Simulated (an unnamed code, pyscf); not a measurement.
H₃Si–Cl + H atom (H•) → H₃Si–Cl + H atom (H•), a substitution at Si on the doublet surface: H–Si broken, H–Si formed. PySCF, gas phase, ωB97X-D3(BJ)/def2-SVP geometries. Wave-function energies: unnamed code, frozen core, RHF or UHF references. In kcal/mol, from the separated reactants.

Cost: rough CPU time of the saddle's run relative to CCSD(T)/cc-pV(D+d)Z, from one job on a shared machine, with the HF step and its search for lower states.

```tsv
level	barrier	reaction energy	cost
M06-2X/def2-TZVP	12.65	0.00	–
ωB97M-D3(BJ)/def2-TZVP	11.48	0.00	–
CCSD(T)/cc-pV(D+d)Z	16.59	0.00	1
CCSDT(Q)/cc-pV(D+d)Z	[?]	0.00	86
CCSD(T)/cc-pV(T+d)Z	13.43	0.00	8
CCSD(T)/cc-pV(Q+d)Z	[?]	0.00	–
```

Q: Fill in the missing entries.

A: 
- CCSDT(Q)/cc-pV(D+d)Z, barrier: 16.36
- CCSD(T)/cc-pV(Q+d)Z, barrier: 12.66

In cc-pV(D+d)Z, going from CCSD(T) to CCSDT(Q) shifts the barrier by -0.23 and the reaction energy by 0.00 kcal/mol. With HF in the quadruple-zeta basis and the correlation energy extrapolated as X⁻³ from X = 3, 4, CCSD(T) gives 12.16 and 0.00; adding the double-zeta shift gives ΔE‡ = 11.93 and ΔE = 0.00 kcal/mol, without core correlation, relativity or geometry relaxation at these levels. The same reactants have a lower exit, to •H₂Si–Cl + H₂ (barrier +4.96 kcal/mol at ωB97M-D3(BJ), against +11.48 kcal/mol here). This is the saddle that the search found; another between the same sides may lie lower. The angle at the attacked Si is 60° (front-side attack).
